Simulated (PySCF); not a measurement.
## Spin–spin coupling constants

Cartesian coordinates in Å; atom numbers follow the order of the lines, from 1:
```xyz
10

C    -0.975   -0.075   -1.556
C    -0.294   -0.509   -0.497
C     1.100    0.010   -0.162
C     0.959    1.020    0.843
O     0.773    1.805    1.617
H    -0.589    0.686   -2.242
H    -1.958   -0.498   -1.785
H    -0.687   -1.273    0.180
H     1.614    0.492   -1.017
H     1.782   -0.762    0.246
```

Total charge +1.

Indirect spin–spin couplings were computed at B3LYP/pcJ-1 (without the spin–dipole term) (PySCF 2.14) on a PBE0-D3(BJ)/def2-SVP structure, for the isolated molecule, without vibrational or relativistic corrections. Couplings are averaged over pairs made equivalent by symmetry, fast rotation or ring inversion, so a value needn't be that of the named pair in this geometry, while other rotamers aren't included; one pair stands for each set, and the list holds a selection of those of at least 1.5 Hz over up to four bonds, among pairs with at least one C or H atom (others weren't computed).

Isotopes: ¹³C, ¹H, ¹⁷O. Couplings to quadrupolar nuclei such as 17O and 33S are rarely resolved in practice.

```
   pair  bonds  J (Hz)
 C1, C2      1       ?
 C1, H6      1       ?
 C1, H7      1   184.1
 C2, C3      1    35.9
 C2, H8      1   197.4
 C3, C4      1    48.5
 C3, H9      1   157.4
 C4, O5      1       ?
 C2, C4      2    -5.9
 C2, H6      2    -4.0
 C2, H7      2     5.0
 C2, H9      2    -6.3
 C3, H8      2    10.5
 C4, H9      2       ?
H9, H10      2   -23.6
 C1, C4      3     5.1
 C1, H9      3     6.6
 C3, H6      3       ?
 C3, H7      3    18.0
 C4, H8      3     1.9
 O5, H9      3    -2.6
 H6, H8      3    17.5
 H8, H9      3     8.2
 C4, H7      4       ?
 H6, H9      4       ?
 H7, H9      4       ?
```

Q: Estimate the withheld couplings, with signs.

A: 
- ¹J(C1,C2) = 77.3 Hz (bond length 1.332 Å)
- ¹J(C1,H6) = 171.5 Hz (bond length 1.095 Å, sp2 carbon)
- ¹J(C4,O5) = 15.1 Hz (bond length 1.118 Å)
- ²J(C4,H9) = -8.9 Hz (angle at C3 106°)
- ³J(C3,H6) = 10.9 Hz (dihedral angle 1°)
- ⁴J(C4,H7) = -3.3 Hz
- ⁴J(H6,H9) = -1.8 Hz
- ⁴J(H7,H9) = -1.6 Hz

The B3LYP/pcJ-1 indirect spin-spin coupling run behind this (10 atoms in its input) took 19 s of wall time on one thread (processor not recorded).
